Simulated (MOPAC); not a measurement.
**C3H3 (cyclopropenyl radical) at PM6-DH+**

What is the vertical ionisation energy of C3H3 (cyclopropenyl radical) at PM6-DH+? 

The results are computed with MOPAC 23.2.5.

9 further runs of the same task are left out: 1 that didn't finish, 8 set aside as unsound or not needed.

**1. The molecule**

C3H3 has 6 atoms, charge 0, and is taken as a doublet. SMILES: `[CH]1C=C1`. The shape was relaxed beforehand at PM6-DH+.

Bond lengths: C1–C2 1.375 Å, C1–C3 1.463 Å, C2–C3 1.375 Å, C1–H4 1.039 Å, C2–H5 1.054 Å, C3–H6 1.039 Å. Angles: C1–C2–C3 64.3°, C2–C1–C3 57.9°, C1–C3–C2 57.9°, C1–C2–H5 147.8°, C3–C2–H5 147.9°, C2–C1–H4 153.8°, C3–C1–H4 148.4°, C1–C3–H6 148.3°, C2–C3–H6 153.8°.

**2. The harmonic vibrations at PM6-DH+**

run.mop reads:

```
PM6-DH+ UHF DOUBLET FORCE THERMO(200,600,200) AUX(PRECISION=9) THREADS=1
frequencies of C3H3

C     -0.693732 +1    -0.306415 +1    -0.364787 +1
C      0.569970 +1     0.222598 +1    -0.478806 +1
C      0.185463 +1    -0.134500 +1     0.791794 +1
H     -1.611346 +1    -0.617987 +1    -0.739812 +1
H      1.316155 +1     0.623901 +1    -1.105765 +1
H      0.330959 +1    -0.238340 +1     1.815420 +1
```

Run with:

```bash
$ mopac run.mop
```

run.out:

```text
MOPAC v23.2.5
PM6-DH+ CALCULATION RESULTS
[...]
           Empirical Formula: C3 H3  =     6 atoms
      MOLECULAR POINT GROUP   :   C2v
[...]
 DIPOLE           X         Y         Z       TOTAL
 POINT-CHG.     0.749    -0.471     0.000     0.885
 HYBRID         0.023    -0.015     0.000     0.027
 SUM            0.772    -0.485     0.000     0.912
          GRADIENT NORM =   0.04388
[...]
          ZERO POINT ENERGY      24.543 KCAL/MOL
[...]
 FREQUENCY           605.76         C 1 -- C 2         +24.7% (122.0%)     76.8%
[...]
 FREQUENCY           671.94         C 3 -- H 6         +45.8% ( 71.0%)      0.0%
[...]
 FREQUENCY          1820.24         C 1 -- C 2         +28.6% ( 75.2%)     97.7%
[...]
 FREQUENCY          2804.50         C 2 -- H 5         +88.7% ( 96.4%)    100.0%
[...]
 FREQUENCY          2816.95         C 3 -- H 6         +49.1% ( 71.0%)    100.0%
[...]
 FREQUENCY          2851.59         C 1 -- H 4         +42.9% ( 67.4%)    100.0%
[...]
   TEMP. (K)   PARTITION FUNCTION   H.O.F.    ENTHALPY  HEAT CAPACITY ENTROPY
                                   KCAL/MOL   CAL/MOLE    CAL/K/MOL  CAL/K/MOL
 298.00  VIB.     0.1191D+01                   373.7613     4.7690     1.6011
         ROT.     0.3792D+04                   888.2803     2.9808    19.3566
         INT.     0.4515D+04                  1262.0416     7.7498    20.9577
         TRA.     0.2360D+27                  1480.4672     4.9680    36.9133
         TOT.                       90.302    2742.5088    12.7178    57.8710
 200.00  VIB.     0.1032D+01                    63.2917     1.6413     0.3794
         ROT.     0.2085D+04                   596.1613     2.9808    18.1679
[...]
           FORCE CONSTANT IN CARTESIAN COORDINATES (Millidynes/A)
    ATOM   CHEMICAL       X               Y               Z
   NUMBER   SYMBOL  FORCE CONSTANT  FORCE CONSTANT  FORCE CONSTANT
      1       C       10.124455        5.372100        0.801842
      2       C       12.024014        5.881384        1.385336
      3       C        3.234072       12.262482        0.801842
      4       H        3.664663        1.235162        0.219721
      5       H        3.249177        1.585498        0.382886
      6       H        0.464053        4.435772        0.219721
[...]
 * JOB ENDED NORMALLY *
[...]
```

It took 0.1 s on 1 thread of Arm Neoverse N1, shared host.

**3. The singlet cation: a single-point energy at PM6-DH+**

mol.mop reads:

```
CHARGE=1 DISP 1SCF PM6-DH+ THREADS=1 AUX(PRECISION=6)
C3H3

C -0.693732 1 -0.306415 1 -0.364787 1
C 0.569970 1 0.222598 1 -0.478806 1
C 0.185463 1 -0.134500 1 0.791794 1
H -1.611346 1 -0.617987 1 -0.739812 1
H 1.316155 1 0.623901 1 -1.105765 1
H 0.330959 1 -0.238340 1 1.815420 1
```

Run with:

```bash
$ mopac mol.mop
```

mol.out:

```text
MOPAC v23.2.5
PM6-DH+ CALCULATION RESULTS
[...]
           Empirical Formula: C3 H3  =     6 atoms
      MOLECULAR POINT GROUP   :   C2v
[...]
     SCF FIELD WAS ACHIEVED
[...]
                              SUM =        271.74098 KCAL/MOL = FINAL HEAT OF FORMATION
          TOTAL ENERGY            =       -396.56913 EV
          ELECTRONIC ENERGY       =      -1088.43787 EV
          CORE-CORE REPULSION     =        691.86874 EV
          COSMO AREA              =         81.26 SQUARE ANGSTROMS
          COSMO VOLUME            =         64.42 CUBIC ANGSTROMS
          IONIZATION POTENTIAL    =         19.777778 EV
          HOMO LUMO ENERGIES (EV) =        -19.778 -7.503
          NO. OF FILLED LEVELS    =          7
          MOLECULAR WEIGHT        =         39.0567         POINT GROUP:  C2v
[...]
                             CARTESIAN COORDINATES
   1    C       -0.693732000    -0.306415000    -0.364787000
   2    C        0.569970000     0.222598000    -0.478806000
   3    C        0.185463000    -0.134500000     0.791794000
   4    H       -1.611346000    -0.617987000    -0.739812000
   5    H        1.316155000     0.623901000    -1.105765000
   6    H        0.330959000    -0.238340000     1.815420000
           Empirical Formula: C3 H3  =     6 atoms
      MOLECULAR POINT GROUP   :   C2v
[...]
              NET ATOMIC CHARGES AND DIPOLE CONTRIBUTIONS
  ATOM NO.   TYPE          CHARGE      No. of ELECS.   s-Pop       p-Pop
    1          C           0.099887        3.9001     1.17530     2.72482
    2          C           0.021574        3.9784     1.15710     2.82132
    3          C           0.099915        3.9001     1.17530     2.72478
    4          H           0.257043        0.7430     0.74296
    5          H           0.264534        0.7355     0.73547
    6          H           0.257048        0.7430     0.74295
 DIPOLE           X         Y         Z       TOTAL
 POINT-CHG.    -0.189    -0.102     0.159     0.267
 HYBRID        -0.012    -0.007     0.010     0.017
 SUM           -0.201    -0.108     0.169     0.284
[...]
 * JOB ENDED NORMALLY *
[...]
```

It took 0.04 s on 1 thread of Arm Neoverse N1, shared host.

**4. What came out**

At PM6-DH+:

| quantity | value |
| --- | --- |
| run 2, PM6-DH+: heat of formation | 90.3 kcal/mol |
| run 2, PM6-DH+: lowest harmonic wavenumber | 606 cm⁻¹ |
| run 2, PM6-DH+: highest harmonic wavenumber | 2852 cm⁻¹ |
| run 2, PM6-DH+: zero-point energy | 102.7 kJ/mol |
| singlet cation: total energy | -14.57365 Eh |
| singlet cation: HOMO energy | -19.78 eV |
| singlet cation: LUMO energy | -7.50 eV |
| singlet cation: HOMO–LUMO gap | 12.27 eV |
| singlet cation: dispersion energy | -0.21 kJ/mol |
| singlet cation: heat of formation | 271.7 kcal/mol |
| vertical ionisation energy (to the singlet cation) | 7.868 eV |

In words: The vertical ionisation energy comes to 7.87 eV (759 kJ/mol). All 12 modes (run 2, PM6-DH+) are real, so the shape is a minimum at this level.
